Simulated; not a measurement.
Stretching the Cl1–F2 bond in ClF (multiplicity 1 held). Energies count from the point at 1.641 Å.


Signs of static correlation in cc-pV(D+d)Z, with CASSCF(14,8), from runs.

```
R (Å)  T1 of restricted CCSD  ⟨S²⟩ of UHF  largest double amplitude of restricted CCSD  weight of the CASSCF reference in MRCISD               CASSCF natural occupations
-----  ---------------------  -----------  -------------------------------------------  ----------------------------------------  ---------------------------------------
1.313                  0.008        0.000                                        0.038                                     0.930  2.00 2.00 2.00 2.00 2.00 2.00 1.99 0.01
1.477                  0.009        0.000                                        0.064                                     0.928  2.00 2.00 2.00 2.00 2.00 2.00 1.97 0.03
1.641                  0.010        0.000                                        0.107                                     0.927  2.00 2.00 2.00 2.00 2.00 2.00 1.94 0.06
1.805                  0.013        0.305                                        0.163                                     0.927  2.00 2.00 2.00 2.00 2.00 2.00 1.89 0.12
1.969                  0.016        0.674                                   (withheld)                                     0.927  2.00 2.00 2.00 2.00 2.00 2.00 1.80 0.20
2.215                  0.023        0.883                                        0.337                                     0.928  2.00 2.00 2.00 2.00 2.00 2.00 1.63 0.37
2.461             (withheld)        0.959                                        0.452                                     0.929  2.00 2.00 2.00 2.00 2.00 2.00 1.45 0.55
2.872                  0.040        1.006                                        0.623                                     0.930  2.00 2.00 2.00 2.00 2.00 2.00 1.23 0.78
3.282                  0.044        1.008                                        0.738                                     0.930  2.00 2.00 2.00 2.00 2.00 2.00 1.06 0.94
3.774                  0.045        1.008                                        0.811                                     0.930  2.00 2.00 2.00 2.00 2.00 2.00 1.00 1.00
4.430                  0.044        1.008                                        0.850                                     0.930  2.00 2.00 2.00 2.00 2.00 2.00 1.00 1.00
5.251                  0.043        1.008                                        0.864                                     0.930  2.00 2.00 2.00 2.00 2.00 2.00 1.00 1.00
6.564                  0.041        1.008                                        0.869                                     0.930  2.00 2.00 2.00 2.00 2.00 2.00 1.00 1.00
```

**Question.** Some entries are withheld; supply them.

**Answer.** 
- 1.969, largest double amplitude of restricted CCSD: 0.228
- 2.461, T1 of restricted CCSD: 0.030

Doubts at one or more of the structures used: a restricted determinant that unrestricted orbitals would lower (R-CCSD(T)/cc-pV(D+d)Z); other coupled-cluster roots lie near (R-CCSD(T)/cc-pV(D+d)Z); a spin-contaminated determinant (U-CCSD(T)/cc-pV(D+d)Z); T1 above 0.05 (U-CCSD(T)/cc-pV(D+d)Z); the program's own flag: other amplitudes (U-CCSD(T)/cc-pV(D+d)Z).
